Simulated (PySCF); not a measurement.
Gas-phase reaction: 2 C₄H₂ + 6 C₂H₆ ⇌ 5 C₄H₈ (1-butene)

Computed with PySCF and rigid-rotor harmonic-oscillator thermochemistry at 1 bar. 'Table' is the NASA 1993 thermochemical table (part measured, part estimated). After a fit of one offset per element over all species, the range-separated, M06-2X, PBE0/def2-QZVP and CCSD(T)/def2-TZVPP enthalpies, where run, lie to one side of the table for C₄H₂ (+23 kJ/mol): a fault of the table's entry, another state or a shared error of the levels is possible; this was not checked at source. S°(298 K) at PBE0/def2-TZVP differs from the NASA 1993 table for C₄H₈ (1-butene) (-15 J/mol/K); whether the harmonic model or the table's entry is off was not settled. † marks an energy on the PBE0/def2-TZVP geometry and frequencies; other levels use their own. MP2 freezes the core. 6-31G* has spherical d functions here. All species are closed-shell singlets. B3LYP is the form with VWN-RPA correlation. MP2 isn't extrapolated to the basis-set limit; its ΔH°(298 K) is -381.2 kJ in def2-SVP and -377.4 kJ in def2-TZVPP. The harmonic model lacks anharmonicity and excited electronic states, which grow with temperature; levels with a mode under 35 cm⁻¹ are left out. Internal rotation in C₂H₆, C₄H₈ (1-butene) is treated as a harmonic vibration of one conformer, which makes the entropy rough. The table's entry may be an old estimate for C₄H₂ (not checked at source).

ΔH° and ΔS° at 298 K: table -400 kJ, -337 J/K; B3LYP/6-31G* -380 kJ, -387 J/K; BLYP/def2-TZVP† -281 kJ, -395 J/K; HF/6-31G* -377 kJ, -387 J/K; MP2/def2-SVP† -381 kJ, -395 J/K; MP2/def2-TZVPP† -377 kJ, -395 J/K.

Problem. With the heat capacities included, give log10 K at 600, 1000, 1200, 1400, 1600 K for each.

Solution. 
```csv
T (K),table,B3LYP/6-31G*,BLYP/def2-TZVP†,HF/6-31G*,MP2/def2-SVP†,MP2/def2-TZVPP†
600,17.0,12.7,3.6,12.5,12.4,12.0
1000,3.0,-0.4,-6.1,-0.6,-0.9,-1.1
1200,-0.4,-3.6,-8.5,-3.8,-4.1,-4.3
1400,-2.9,-5.8,-10.1,-6.0,-6.3,-6.5
1600,-4.7,-7.5,-11.3,-7.7,-8.0,-8.1
```
Ten kJ in ΔG° is worth 0.87 decades in K at 600 K and 0.33 at 1600 K. Holding ΔH° and ΔS° at their 298 K values would give -4.5 (table), -7.8 (B3LYP/6-31G*), -11.5 (BLYP/def2-TZVP†) at 1600 K.
